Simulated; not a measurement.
A first try at the interaction energy of a dimer with the counterpoise correction of CH2O2, SMILES O=CO, using the DFT code, driven from Python.

`run_dimer.py`:
```python
# -*- coding: utf-8 -*-
'''Interaction energy of two CH2O2 molecules, with the counterpoise correction.'''

import dft as az

BASIS_SET = 'def2-SVP'
LEVEL = 'MP2'

FIRST = [
    ('O', (-0.3637, -0.3978, 1.2242)),
    ('C', (-0.2626, -0.3409, 0.0047)),
    ('O', (0.4389, 0.6097, -0.6176)),
    ('H', (-0.5985, -1.0451, -0.7213)),
    ('H', (0.7858, 1.174, 0.11)),
]
SECOND = [
    ('O', (-1.3808, 1.3768, 3.3396)),
    ('C', (-2.3918, 0.9733, 2.7777)),
    ('O', (-3.5748, 0.892, 3.3917)),
    ('H', (-2.5267, 0.7347, 1.7479)),
    ('H', (-3.3967, 1.2016, 4.3085)),
]

def energy(atoms, ghosts=()):
    molecule = az.Crystal.molecule()
    for symbol, xyz in atoms:
        molecule = molecule.atom(symbol, xyz)
    calc = (
        molecule.calculation()
        .basis(gaussian=BASIS_SET)
        .correlation(LEVEL)
    )
    deck = calc.input()
    if ghosts:
        deck = deck.set(az.key.basis.gaussian.ghost_atoms, [{'symbol': s, 'position_ang': list(xyz)} for s, xyz in ghosts])
    return az.Session.from_dict(deck).plan().execute().report['energy']

# ghost atoms carry the functions of the partner
both = energy(FIRST + SECOND)
alone = energy(FIRST) + energy(SECOND)
ghosted = energy(FIRST, SECOND) + energy(SECOND, FIRST)
print(f'dimer {both:.6f} eV')
print(f'interaction, uncorrected   {96.485332 * (both - alone):8.3f} kJ/mol')
print(f'interaction, counterpoise  {96.485332 * (both - ghosted):8.3f} kJ/mol')
print(f'basis-set superposition    {96.485332 * (alone - ghosted):8.3f} kJ/mol')
```

Running `python run_dimer.py` prints:
```text
Traceback (most recent call last):
  File "run_dimer.py", line 39, in <module>
    both = energy(FIRST + SECOND)
  File "run_dimer.py", line 36, in energy
    return az.Session.from_dict(deck).plan().execute().report['energy']
           ~~~~~~~~~~~~~~~~~~~~~~~~~~~~~~~~~~~~~~~~~~~~~~~~~~^^^^^^^^^^
KeyError: 'energy'
```

Why does it end like this?

The fault: the report has no such key (the free energy stands under free_energy_ev). The correction:

```diff
--- before
+++ after
@@ -35,3 +35,3 @@
         deck = deck.set(az.key.basis.gaussian.ghost_atoms, [{'symbol': s, 'position_ang': list(xyz)} for s, xyz in ghosts])
-    return az.Session.from_dict(deck).plan().execute().report['energy']
+    return az.Session.from_dict(deck).plan().execute().report['free_energy_ev']
```

With that change:

```console
$ python run_dimer.py
dimer -10292.107158 eV
interaction, uncorrected     -1.632 kJ/mol
interaction, counterpoise     6.433 kJ/mol
basis-set superposition       8.066 kJ/mol
```

Reading the output:
- Total energies depend on the basis set; only differences at equal settings carry meaning.
- The dimer is a generated trial pose of unrelaxed monomers, not a minimum, so the figure is no binding energy, and the basis set is small.

Run times: 8 timed runs behind this (inputs of 5 to 10 atoms; 1 unconverged or failed) lasted 0.74 to 12 s of wall time each (median 3.4 s), on one thread of Intel Xeon Platinum 8259CL (Skylake/Cascade Lake). The machines were shared, so the times are rough. The program was a development build.
